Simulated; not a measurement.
Born–Oppenheimer molecular dynamics of BClH$_{4}$O (7 atoms, charge 0, multiplicity 1). It starts at the highest image of a converged band, a first-order saddle point between two minima.

These are results of an electronic-structure code, RKS r2SCAN/def2-SVP, not measurements.

```
ensemble                      : NVE (velocity Verlet)
time step                     : 0.5 fs
steps asked                   : 200
starting velocities drawn for : 300 K
seed                          : 10558
```

First frame:

```xyz
7
Properties=species:S:1:pos:R:3
B -0.060 0.238 0.123
O -0.051 -0.126 1.637
H -0.968 -0.309 1.899
H 0.967 -0.044 -0.432
Cl -1.619 -0.169 -0.687
H -0.035 1.581 0.334
H -0.062 1.090 1.248
```

Q: What does the run give?

A: All steps were run.

```yaml
steps_done: 200
time_covered: 100 fs
mean_temperature_over_the_second_half: 2622 K
spread_of_the_potential_energy_over_the_second_half: 9.5 meV per atom
mean_potential_energy_of_the_second_half_above_the_start: -214.3 meV per atom
```

The conserved energy stayed within 0.22 meV per atom of its start (net change -0.063 meV per atom), so the integration is sound. The kinetic energy rose, since the run started high on the potential surface and went downhill. It ends in pieces (BClH2O + H2), so much of that is their flight and rotation, not heat. A run of 0.1 ps of so small a system gives no equilibrium averages. The orbitals stay closed-shell, which can raise the energy where a bond breaks towards radicals; this wasn't checked here.

Q: What happens to the structure?

A: Between its relaxed ends the band would form B1–H6, O2–H7 and break H6–H7. These pairs go: B1–H6 1.36 → 11.95 Å, O2–H7 1.28 → 12.69 Å, H6–H7 1.04 → 0.76 Å. In the last frame they stand as before the step (other bonds may differ from the relaxed reactants and products). Also parted: B1–H7 1.41 → 12.22 Å. It ends as BClH2O + H2. Pairs count as bonded within 1.25 times the sum of covalent radii (0.12 Å more for H–H). The details hang on the random start.

Q: How do temperature and energy run in time?

A: 
```json
{"time (fs)": "0", "T (K)": "300", "potential energy less start (eV)": "0.000", "conserved less start (meV/atom)": "0.00"}
{"time (fs)": "8", "T (K)": "597", "potential energy less start (eV)": "-0.191", "conserved less start (meV/atom)": "0.12"}
{"time (fs)": "16", "T (K)": "2269", "potential energy less start (eV)": "-1.272", "conserved less start (meV/atom)": "0.05"}
{"time (fs)": "24", "T (K)": "2731", "potential energy less start (eV)": "-1.570", "conserved less start (meV/atom)": "0.10"}
{"time (fs)": "32", "T (K)": "2396", "potential energy less start (eV)": "-1.354", "conserved less start (meV/atom)": "0.17"}
{"time (fs)": "40", "T (K)": "2786", "potential energy less start (eV)": "-1.606", "conserved less start (meV/atom)": "0.02"}
{"time (fs)": "48", "T (K)": "2590", "potential energy less start (eV)": "-1.480", "conserved less start (meV/atom)": "0.03"}
{"time (fs)": "56", "T (K)": "2611", "potential energy less start (eV)": "-1.493", "conserved less start (meV/atom)": "0.04"}
{"time (fs)": "64", "T (K)": "2674", "potential energy less start (eV)": "-1.534", "conserved less start (meV/atom)": "0.07"}
{"time (fs)": "72", "T (K)": "2573", "potential energy less start (eV)": "-1.468", "conserved less start (meV/atom)": "0.19"}
{"time (fs)": "80", "T (K)": "2613", "potential energy less start (eV)": "-1.494", "conserved less start (meV/atom)": "0.15"}
{"time (fs)": "88", "T (K)": "2606", "potential energy less start (eV)": "-1.490", "conserved less start (meV/atom)": "-0.03"}
{"time (fs)": "96", "T (K)": "2734", "potential energy less start (eV)": "-1.574", "conserved less start (meV/atom)": "-0.04"}
```

Time of the run: 8.1 min on 1 thread of Arm Neoverse V1, with other jobs on the host, peak memory 0.11 GiB.
